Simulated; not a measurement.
Starting geometry of a relaxation: OH2, start shape: linear.

```xyz
3

O      0.0000     0.0000     0.0000
H      0.0000     0.0000     0.9967
H      0.0000     0.0000    -0.9967
```
Charge 0, spin multiplicity 1.

Level of theory: frozen-core CCSD(T)/def2-TZVP, restricted as run.

After 5 energy evaluations the energy has fallen by 4.57 kcal/mol and the intended bonds are there, in a shape that is linear. The end point (D∞h): saddle of order 2, 1709i, 1709i cm⁻¹. The lowest imaginary mode moves mainly H2, H3. The symmetry of the start probably held the run here.
Followed downhill from there, the structure relaxes by a further 32.4 kcal/mol and now the bonds are those of the previous point, in a shape that is bent, 105° (now against before: sorted bond angles differing by up to 75°). The end point (C2v): minimum.

Final geometry:
Bond lengths (Å): O1–H2 0.963, O1–H3 0.963; angles (°): H2–O1–H3 104.5.

Bonds are judged by distance (1.2 times the sum of covalent radii, 1.32 for bridging hydrogen, 1.5 where pieces are held stiffly; atoms across a flat four-ring of two O, N, S or halogen bridges, and doubly bridged s-block atoms, are not joined).
